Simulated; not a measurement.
Which YAML input does this script hand to the engine? (unnamed code's Python interface)

Notebook, run cell by cell (the value of a cell's last expression is shown):

```python
import dft
from rdkit import Chem
from rdkit.Chem import AllChem
```

```python
rd = Chem.AddHs(Chem.MolFromSmiles("CC(C)OC=O"))
ids = list(AllChem.EmbedMultipleConfs(rd, numConfs=20, randomSeed=703, pruneRmsThresh=0.4))
field = [energy for _, energy in AllChem.MMFFOptimizeMoleculeConfs(rd)]
distinct = {round(e, 2): i for i, e in zip(ids, field)}
chosen = sorted(distinct.items())[:5]
found = []
for force_field, index in chosen:
    mol = dft.Crystal.molecule()
    for atom, xyz in zip(rd.GetAtoms(), rd.GetConformer(index).GetPositions()):
        mol = mol.atom(atom.GetSymbol(), xyz.round(5).tolist())
    setup = (
        mol.calculation()
        .basis(gaussian="6-31G*")
        .functional("PBE0", dispersion="d3bj")
        .spin("collinear", total=2)
    )
    found.append(setup.run(threads=1, backend="cpu").report["free_energy_ev"])
print("conformer   MMFF (kcal/mol)   this level (eV)")
for (force_field, index), e in zip(chosen, found):
    print(f"{index:9d} {force_field - chosen[0][0]:17.2f} {(e - min(found)):17.3f}")
```

    conformer   MMFF (kcal/mol)   this level (eV)
            0              0.00             0.000

`input.yaml`:
```yaml
crystal:
  periodic: [false, false, false]
  atoms:
    - { symbol: C, position_ang: [-1.4308, -0.83116, -0.37352] }
    - { symbol: C, position_ang: [-0.16594, -0.20126, 0.19721] }
    - { symbol: C, position_ang: [-0.36772, 1.29065, 0.43785] }
    - { symbol: O, position_ang: [0.8812, -0.39678, -0.7716] }
    - { symbol: C, position_ang: [2.14691, -0.39274, -0.28546] }
    - { symbol: O, position_ang: [2.48535, -0.24062, 0.87671] }
    - { symbol: H, position_ang: [-2.27539, -0.72101, 0.31345] }
    - { symbol: H, position_ang: [-1.27211, -1.89839, -0.56282] }
    - { symbol: H, position_ang: [-1.69752, -0.37788, -1.33476] }
    - { symbol: H, position_ang: [0.08129, -0.70975, 1.13719] }
    - { symbol: H, position_ang: [0.53838, 1.74539, 0.8512] }
    - { symbol: H, position_ang: [-1.19168, 1.47145, 1.13496] }
    - { symbol: H, position_ang: [-0.58037, 1.81345, -0.50124] }
    - { symbol: H, position_ang: [2.84842, -0.55134, -1.11917] }
basis:
  gaussian:
    orbitals: "6-31G*"
hamiltonian:
  xc: pbe0
  dispersion: d3bj
magnetization:
  spin_polarized: true
  initial_magnetization: 2.0
```

The input holds a mistake (the spin state is higher than the ground state's), so what it prints is no property of C4H8O2. The conformers keep their force-field geometries. The whole script took 8.5 s on 1 thread of Intel(R) Xeon(R) 6975P-C (Granite Rapids) (shared host), peak memory 0.43 GiB.

(Lines on the test bed's own set-up are left out of the output.)
